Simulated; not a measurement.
A structure relaxed at PBE-D4/def2-TZVP, charge 0, singlet:

Cartesian coordinates in Å:
```
C -0.253 -0.361 -0.482
C 0.252 0.360 0.483
C -0.913 -0.784 -1.538
C 0.913 0.784 1.538
```

Task: Give its formula.

Result: C4.

Task: Summarise the bond lengths by kind (pairs closer than 1.2 times the sum of covalent radii, bridged metal pairs left out).

Result: 3 × C–C 1.31 to 1.32 Å.

The restricted singlet is unstable towards broken spin symmetry in Hartree–Fock (as tested in another run); at PBE-D4/def2-TZVP this wasn't settled. An occupied level lies above an empty one. Another isomer (singlet) lies 0.62 eV lower at PBE0-D4/def2-TZVP; other spin states weren't run for this one.

Timing: the PBE-D4/def2-TZVP relaxation behind this (4 atoms in its input) needed 3.3 s of wall time on 4 threads of Arm Neoverse V1. The host was shared with other jobs. The program was a development build.
